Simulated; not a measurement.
# How the surface energy of the (110) face (lowest termination tried) of rock-salt PbSe moves with the method

No measured value is used here.

**Question.** Put these levels in order of the surface energy of the (110) face (lowest termination tried) that they give for rock-salt PbSe, smallest first: PBE, PBEsol, r²SCAN.

**Answer.** PBE (0.30 J/m²), r²SCAN (0.36 J/m²), PBEsol (0.42 J/m²)

Density-functional levels without +SOC have no spin–orbit coupling. Computed faces are unreconstructed. Each level is taken at its own relaxed cell. The program's density-functional and Hartree–Fock values are scalar-relativistic unless marked +SOC, with PAW data made under PBE.
